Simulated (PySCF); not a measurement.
Input for PySCF: R-B3LYP/6-31G* on C2H4O (SMILES CC=O), a point of a bond scan (R = 1.500 Å).

```python
from pyscf import gto, scf, dft, mp
from pyscf.data.elements import chemcore

mol = gto.M(
    atom='''
    C    -1.15037850    0.20769408   -0.11331610
    C     0.31866688    0.27536418    0.18407995
    O     1.11090296   -0.59345297   -0.07077745
    H    -1.43028671    1.04635576   -0.75764252
    H    -1.71561712    0.32455329    0.81604271
    H    -1.40678075   -0.73523191   -0.59229731
    H     0.65573062    1.21359711    0.67553361
    ''',
    basis='6-31g*',
    cart=True,
    charge=0, spin=0, verbose=3, max_memory=1800)
mf = dft.RKS(mol, xc='b3lyp')
mf.conv_tol = 1e-8
mf.max_cycle = 100
mf.kernel()
if not mf.converged:
    mf = mf.newton().run(mf.mo_coeff, mf.mo_occ)
```

Program output:

```
converged SCF energy = -153.829932525378
```

The calculation finished and met its thresholds.

Cost: around 1.9 core-seconds (rough).
